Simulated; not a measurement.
System: N₂O, net charge -1, doublet state. 
Coordinates optimised at B3LYP-D3(BJ)/def2-TZVP:
```xyz
3

N     -0.0270     0.1527    -1.1784
N      0.0610    -0.3325    -0.0951
O     -0.0297     0.1572     1.1143
```
Charge -1, spin multiplicity 2.

Basis-set convergence of Hartree-Fock and CCSD(T) correlation energies (hartree) with the program. Cores are frozen in the correlated levels unless marked. UHF or UKS for open shells. No spin-orbit coupling. No relativistic terms. This anion needs diffuse functions, which these sets lack.

```csv
basis,functions,E(HF),"E(corr, CCSD(T))"
cc-pVDZ,42,-183.65585,-0.52024
cc-pVTZ,90,-183.71873,-0.65470
cc-pVQZ,165,?,?
```

**Question.** Complete the blanks.

**Answer.** 
- cc-pVQZ, E(HF): -183.73817
- cc-pVQZ, E(corr, CCSD(T)): -0.70173
